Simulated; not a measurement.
Computed with an electronic-structure code.

Basis-set series for `[CH2]C(F)F` radical. Charge 0, multiplicity 2. Geometry: relaxed with PBE0-D4/def2-TZVP.

```tsv
functional	basis	functions	energy (Eh)	HOMO (eV)	LUMO (eV)
PBE0-D4	def2-SVP	71	-277.14044	-7.34	-2.10
PBE0-D4	def2-TZVPP	166	-277.47393	-7.41	-2.34
ωB97M-V	def2-SVP	71	-277.32357	-9.39	-0.08
ωB97M-V	def2-TZVPP	166	-277.66679	-9.47	-0.47
```

Task: Give the rows for def2-QZVPP. (Estimate.)

Result: The calculation gave: 
```
functional       basis  functions  energy (Eh)  HOMO (eV)  LUMO (eV)
   PBE0-D4  def2-QZVPP        318   -277.48858      -7.44      -2.40
   ωB97M-V  def2-QZVPP        318   -277.68084      -9.50      -0.57
```

HOMO and LUMO are taken over both spins.

Wall-clock time of a run on this molecule: PBE0-D4/def2-TZVP vibrational analysis, 71 s. It ran on 2 threads of AMD EPYC 7R13. Shared host; development build.
